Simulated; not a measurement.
Born–Oppenheimer molecular dynamics of CH₂BN (5 atoms, charge 0, multiplicity 1). It starts from a relaxed structure.

The calculation used RKS PBE0/def2-SVP.

```yaml
ensemble: NVE (velocity Verlet)
time_step: 0.5 fs
steps_asked: 166
starting_velocities_drawn_for: 500 K
seed: 147816
```

Frames 2.5 fs apart, positions in Å.

Velocities at 5 fs (Å/ps):

```
B 5.05 1.18 1.40
C -2.02 -0.98 1.17
N -3.23 1.63 -2.25
H 23.24 -26.18 -1.70
H -8.55 2.51 4.04
```

```xyz
5
Properties=species:S:1:pos:R:3 time_fs=5 energy_less_start_eV=0.092 T=264
B -0.714 1.229 -0.309
C -0.535 -0.372 -0.136
N 0.435 0.384 0.106
H -0.451 -1.471 -0.129
H 1.368 0.222 0.486
5
Properties=species:S:1:pos:R:3 time_fs=7.5 energy_less_start_eV=0.149 T=118
B -0.704 1.234 -0.306
C -0.541 -0.380 -0.135
N 0.430 0.389 0.103
H -0.409 -1.517 -0.128
H 1.357 0.232 0.490
5
Properties=species:S:1:pos:R:3 time_fs=10 energy_less_start_eV=0.102 T=237
B -0.699 1.243 -0.305
C -0.548 -0.398 -0.138
N 0.430 0.396 0.104
H -0.407 -1.495 -0.115
H 1.368 0.248 0.482
5
Properties=species:S:1:pos:R:3 time_fs=12.5 energy_less_start_eV=0.124 T=182
B -0.698 1.254 -0.305
C -0.550 -0.417 -0.142
N 0.432 0.399 0.108
H -0.433 -1.466 -0.091
H 1.389 0.271 0.461
5
Properties=species:S:1:pos:R:3 time_fs=15 energy_less_start_eV=0.085 T=282
B -0.701 1.266 -0.306
C -0.547 -0.424 -0.148
N 0.433 0.398 0.114
H -0.470 -1.514 -0.058
H 1.405 0.297 0.428
5
Properties=species:S:1:pos:R:3 time_fs=17.5 energy_less_start_eV=0.123 T=186
B -0.706 1.276 -0.307
C -0.537 -0.423 -0.152
N 0.431 0.391 0.118
H -0.514 -1.567 -0.027
H 1.414 0.320 0.393
5
Properties=species:S:1:pos:R:3 time_fs=20 energy_less_start_eV=0.110 T=218
B -0.712 1.282 -0.309
C -0.524 -0.421 -0.153
N 0.428 0.383 0.122
H -0.555 -1.539 -0.013
H 1.422 0.334 0.367
5
Properties=species:S:1:pos:R:3 time_fs=22.5 energy_less_start_eV=0.149 T=117
B -0.719 1.283 -0.311
C -0.513 -0.419 -0.152
N 0.426 0.375 0.123
H -0.586 -1.469 -0.017
H 1.425 0.332 0.357
5
Properties=species:S:1:pos:R:3 time_fs=25 energy_less_start_eV=0.128 T=172
B -0.726 1.277 -0.313
C -0.509 -0.408 -0.150
N 0.429 0.371 0.123
H -0.607 -1.471 -0.029
H 1.420 0.314 0.366
5
Properties=species:S:1:pos:R:3 time_fs=27.5 energy_less_start_eV=0.086 T=280
B -0.732 1.265 -0.314
C -0.514 -0.394 -0.148
N 0.439 0.374 0.122
H -0.616 -1.521 -0.050
H 1.419 0.280 0.394
5
Properties=species:S:1:pos:R:3 time_fs=30 energy_less_start_eV=0.032 T=418
B -0.737 1.249 -0.315
C -0.527 -0.384 -0.146
N 0.453 0.381 0.120
H -0.606 -1.513 -0.083
H 1.421 0.238 0.434
5
Properties=species:S:1:pos:R:3 time_fs=32.5 energy_less_start_eV=0.035 T=412
B -0.743 1.229 -0.316
C -0.542 -0.377 -0.144
N 0.469 0.388 0.119
H -0.587 -1.448 -0.120
H 1.417 0.196 0.473
```

Of the whole run (83 fs, mean temperature of the second half 250 K): The conserved energy stayed within 0.25 meV per atom of its start (net change 0.073 meV per atom), so the integration is sound. Over the second half the temperature averaged 0.50 of the 500 K drawn at the start: a run that starts near a minimum puts about half its kinetic energy into the potential. A run of 0.083 ps of so small a system gives no equilibrium averages.

The run took 2.3 min on 1 thread of Arm Neoverse V2, on a shared host, peak memory 0.09 GiB.
